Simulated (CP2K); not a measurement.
**BPH6 (SMILES [BH3-][PH3+]) at wB97X/def2-SVPD**

What is the energy change on altering one bond length of BPH6 at wB97X/def2-SVPD? 

The results are computed with CP2K 2026.2.

### Step 1. Starting point

BPH6: 8 atoms, total charge 0, spin state singlet. SMILES: `[BH3-][PH3+]`. Geometry: relaxed at PBE0-D4/def2-TZVP.

Bond lengths: B1–P2 1.910 Å, B1–H3 1.209 Å, B1–H4 1.209 Å, B1–H5 1.209 Å, P2–H6 1.408 Å, P2–H7 1.409 Å, P2–H8 1.408 Å. Some angles: B1–P2–H6 118.0°, B1–P2–H7 118.1°, B1–P2–H8 118.0°, P2–B1–H3 103.8°, P2–B1–H4 103.8°, P2–B1–H5 103.8°, H6–P2–H7 99.7°, H6–P2–H8 99.7°, H7–P2–H8 99.7°, H3–B1–H4 114.5°.

### Step 2. A single-point energy at wB97X/def2-SVPD

Input file job.inp:

```
&GLOBAL
  PROJECT_NAME job
  RUN_TYPE ENERGY
  PRINT_LEVEL MEDIUM
&END

&FORCE_EVAL
  METHOD Quickstep
  &DFT
    BASIS_SET_FILE_NAME ./def2_svpd.basis
    POTENTIAL_FILE_NAME POTENTIAL
    # Quickstep
    &QS
      METHOD GAPW
      EPS_DEFAULT 1.0E-10
    &END
    # plane-wave cutoff in Ry
    &MGRID
      CUTOFF 280
      REL_CUTOFF 50
      NGRIDS 4
    &END
    &POISSON
      PERIODIC NONE
      POISSON_SOLVER WAVELET
    &END
    &SCF
      SCF_GUESS ATOMIC
      EPS_SCF 1.0E-07
      MAX_SCF 100
      ADDED_MOS 5
      &DIAGONALIZATION
        ALGORITHM STANDARD
      &END
      &MIXING
        METHOD DIRECT_P_MIXING
        ALPHA 0.4
      &END
    &END
    # exchange and correlation
    &XC
      &XC_FUNCTIONAL
        &HYB_GGA_XC_WB97X
        &END
      &END
      &HF
        FRACTION 1.0
        &SCREENING
          EPS_SCHWARZ 1.0E-10
        &END
        &INTERACTION_POTENTIAL
          POTENTIAL_TYPE MIX_CL
          SCALE_COULOMB 0.157706
          SCALE_LONGRANGE 0.842294
          OMEGA 0.3
        &END
        &MEMORY
          MAX_MEMORY 1050
        &END
      &END
    &END
    # extra output
    &PRINT
      &MOMENTS
        PERIODIC F
        REFERENCE COM
        MAX_MOMENT 1
      &END
      &MO ON
        ENERGIES T
        OCCUPATION_NUMBERS T
        NDIGITS 6
        &EACH
          QS_SCF 0
        &END
        ADD_LAST NUMERIC
      &END
      &LOWDIN ON
      &END
      &HIRSHFELD OFF
      &END
    &END
  &END
  &SUBSYS
    &CELL
      ABC 15.1 15.1 15.1
      PERIODIC NONE
    &END
    &COORD
      B     -0.556100     0.227200    -0.914000
      P      0.433900    -0.181600     0.667700
      H     -1.693400     0.343100    -0.520100
      H     -0.367800    -0.730200    -1.628000
      H     -0.055500     1.254200    -1.309900
      H      0.418800     0.755700     1.718800
      H      1.823100    -0.380300     0.547100
      H      0.089200    -1.345200     1.382600
    &END
    &TOPOLOGY
      &CENTER_COORDINATES
      &END
    &END
    &KIND B
      BASIS_SET def2-SVPD
      POTENTIAL ALL
      LEBEDEV_GRID 194
      RADIAL_GRID 100
    &END
    &KIND P
      BASIS_SET def2-SVPD
      POTENTIAL ALL
      LEBEDEV_GRID 194
      RADIAL_GRID 100
    &END
    &KIND H
      BASIS_SET def2-SVPD
      POTENTIAL ALL
      LEBEDEV_GRID 194
      RADIAL_GRID 100
    &END
  &END
&END
```

Started as:

```bash
$ OMP_NUM_THREADS=1 cp2k.psmp -i job.inp > job.out 2>&1
```

Log:

```text
CP2K| version string:                                       CP2K version 2026.2
[...]
 GLOBAL| Method name                                                        CP2K
[...]
 GLOBAL| Run type                                                         ENERGY
[...]
 DFT| Spin restricted Kohn-Sham (RKS) calculation                            RKS
 DFT| Multiplicity                                                             1
[...]
 DFT| Charge                                                                   0
[...]
 FUNCTIONAL| HYB_GGA_XC_WB97X:
[...]
 QS| Method:                                                                GAPW
[...]
 QS| Density cutoff [a.u.]:                                                140.0
[...]
 QS| Relative density cutoff [a.u.]:                                        25.0
[...]
                             - Atoms:                                          8
[...]
                             - Spherical basis functions:                     92
[...]
 Number of electrons:                                                         26
[...]
     1 P_Mix/Diag. 0.40E+00    5.7     0.71744992      -369.9911155092 -3.70E+02
[...]
    16 DIIS/Diag.  0.25E-07    3.0     0.00000003      -369.6452742782 -5.12E-13
  *** SCF run converged in    16 steps ***
[...]
  Overlap energy of the core charge distribution:               0.00001179406626
  Self energy of the core charge distribution:               -172.32292144370371
  Core Hamiltonian energy:                                   -197.06522034177652
  Hartree energy:                                              42.11866657929559
  Exchange-correlation energy:                                 -3.21561936350975
  Hartree-Fock Exchange energy:                                -7.93036588971496
[...]
                     Mulliken Population Analysis
 #  Atom  Element  Kind  Atomic population                           Net charge
       1     B        1          6.233917                             -1.233917
       2     P        2         15.350383                             -0.350383
       3     H        3          0.706414                              0.293586
       4     H        3          0.706542                              0.293458
       5     H        3          0.706656                              0.293344
       6     H        3          0.765400                              0.234600
       7     H        3          0.765342                              0.234658
       8     H        3          0.765346                              0.234654
 # Total charge                             26.000000                 -0.000000
[...]
  Dipole moment [Debye]
    X=  0.2189180E+01 Y= -0.9044597E+00 Z=  0.3497076E+01  Total=      4.2237544
 ENERGY| Total FORCE_EVAL ( QS ) energy [hartree]           -369.645274278186037
[...]
```

It took 53 s on 1 thread of Arm Neoverse V2, shared host; peak memory 1.5 GiB.

### Step 3. The distorted shape

Input file run.inp:

```
&GLOBAL
  PROJECT_NAME run
  RUN_TYPE ENERGY
  PRINT_LEVEL MEDIUM
&END GLOBAL
&FORCE_EVAL
  METHOD QUICKSTEP
  &DFT
    BASIS_SET_FILE_NAME ./def2_svpd.basis
    POTENTIAL_FILE_NAME POTENTIAL
    &QS
      METHOD GAPW
      EPS_DEFAULT 1.0E-10
    &END QS
    &MGRID
      CUTOFF 280
      REL_CUTOFF 50
      NGRIDS 4
    &END MGRID
    &POISSON
      PERIODIC NONE
      POISSON_SOLVER WAVELET
    &END POISSON
    &SCF
      SCF_GUESS ATOMIC
      EPS_SCF 1.0E-07
      MAX_SCF 80
      ADDED_MOS 3
      &DIAGONALIZATION
        ALGORITHM STANDARD
      &END DIAGONALIZATION
      &MIXING
        METHOD DIRECT_P_MIXING
        ALPHA 0.4
      &END MIXING
    &END SCF
    &XC
      &XC_FUNCTIONAL
        &HYB_GGA_XC_WB97X
        &END HYB_GGA_XC_WB97X
      &END XC_FUNCTIONAL
      &HF
        FRACTION 1.0
        &SCREENING
          EPS_SCHWARZ 1.0E-10
        &END SCREENING
        &INTERACTION_POTENTIAL
          POTENTIAL_TYPE MIX_CL
          SCALE_COULOMB 0.157706
          SCALE_LONGRANGE 0.842294
          OMEGA 0.3
        &END INTERACTION_POTENTIAL
        &MEMORY
          MAX_MEMORY 1050
        &END MEMORY
      &END HF
    &END XC
    &PRINT
      &MOMENTS
        PERIODIC F
        REFERENCE COM
        MAX_MOMENT 1
      &END MOMENTS
      &MO ON
        ENERGIES T
        OCCUPATION_NUMBERS T
        NDIGITS 6
        &EACH
          QS_SCF 0
        &END EACH
        ADD_LAST NUMERIC
      &END MO
      &LOWDIN ON
      &END LOWDIN
      &HIRSHFELD OFF
      &END HIRSHFELD
      &MO_MOLDEN ON
        NDIGITS 8
      &END MO_MOLDEN
    &END PRINT
  &END DFT
  &SUBSYS
    &CELL
      ABC 15.1 15.1 15.1
      PERIODIC NONE
    &END CELL
    &COORD
      UNIT bohr
      B     -1.3346701    -0.1528675    -1.5027707
      P      0.5361588    -0.9253875     1.4862091
      H     -3.4838556     0.0661518    -0.7584076
      H     -0.9788347    -1.9620913    -2.8520351
      H     -0.1048798     2.3700945    -2.4753523
      H      0.5076239     0.8458528     3.4725003
      H      3.1613663    -1.3008761     1.2583082
      H     -0.1152298    -3.1242729     2.8371743
    &END COORD
    &TOPOLOGY
      &CENTER_COORDINATES
      &END CENTER_COORDINATES
    &END TOPOLOGY
    &KIND B
      BASIS_SET def2-SVPD
      POTENTIAL ALL
      LEBEDEV_GRID 194
      RADIAL_GRID 100
    &END KIND
    &KIND P
      BASIS_SET def2-SVPD
      POTENTIAL ALL
      LEBEDEV_GRID 194
      RADIAL_GRID 100
    &END KIND
    &KIND H
      BASIS_SET def2-SVPD
      POTENTIAL ALL
      LEBEDEV_GRID 194
      RADIAL_GRID 100
    &END KIND
  &END SUBSYS
&END FORCE_EVAL
```

Started as:

```bash
$ OMP_NUM_THREADS=1 cp2k.psmp run.inp > run.out
```

Log, cut to the lines that bear on the results:

```text
CP2K| version string:                                       CP2K version 2026.2
[...]
 GLOBAL| Method name                                                        CP2K
[...]
 GLOBAL| Run type                                                         ENERGY
[...]
 DFT| Spin restricted Kohn-Sham (RKS) calculation                            RKS
 DFT| Multiplicity                                                             1
[...]
 DFT| Charge                                                                   0
[...]
 FUNCTIONAL| HYB_GGA_XC_WB97X:
[...]
 QS| Method:                                                                GAPW
[...]
 QS| Density cutoff [a.u.]:                                                140.0
[...]
 QS| Relative density cutoff [a.u.]:                                        25.0
[...]
                             - Atoms:                                          8
[...]
                             - Spherical basis functions:                     92
[...]
 Number of electrons:                                                         26
[...]
     1 P_Mix/Diag. 0.40E+00    5.9     0.49905194      -369.8548332761 -3.70E+02
[...]
    17 DIIS/Diag.  0.12E-07    3.1     0.00000002      -369.6158909085  2.27E-13
  *** SCF run converged in    17 steps ***
[...]
  Overlap energy of the core charge distribution:               0.00000800222941
  Self energy of the core charge distribution:               -172.32292144370371
  Core Hamiltonian energy:                                   -197.23868638862351
  Hartree energy:                                              42.26559488834908
  Exchange-correlation energy:                                 -3.16004390160186
  Hartree-Fock Exchange energy:                                -7.90944919928708
[...]
                     Mulliken Population Analysis
 #  Atom  Element  Kind  Atomic population                           Net charge
       1     B        1          6.055106                             -1.055106
       2     P        2         15.339808                             -0.339808
       3     H        3          0.719046                              0.280954
       4     H        3          0.719110                              0.280890
[...]
  Dipole moment [Debye]
    X=  0.1969074E+01 Y= -0.1475549E+01 Z=  0.3787948E+01  Total=      4.5169735
 ENERGY| Total FORCE_EVAL ( QS ) energy [hartree]           -369.615890908477468
[...]
```

Wall time 57 s (1 thread of Arm Neoverse V2, shared host); peak memory 1.5 GiB.

### Step 4. Results

At wB97X/def2-SVPD:

```
                                                         quantity          value
                                        first shape: total energy  -369.64527 Eh
                                       first shape: dipole moment         4.22 D
                                         first shape: HOMO energy      -11.02 eV
                                         first shape: LUMO energy        1.96 eV
                                       first shape: HOMO–LUMO gap       12.98 eV
                                    distorted shape: total energy  -369.61589 Eh
                                   distorted shape: dipole moment         4.52 D
                                     distorted shape: HOMO energy      -10.09 eV
                                     distorted shape: LUMO energy        1.92 eV
                                   distorted shape: HOMO–LUMO gap       12.01 eV
energy change with the B1–H5 bond stretched from 1.209 to 1.572 Å       0.800 eV
```

What this shows: With the B1–H5 bond stretched from 1.209 to 1.572 Å the energy rises by 0.80 eV (77.1 kJ/mol). The first shape isn't relaxed at this level, so the change isn't measured from a minimum.
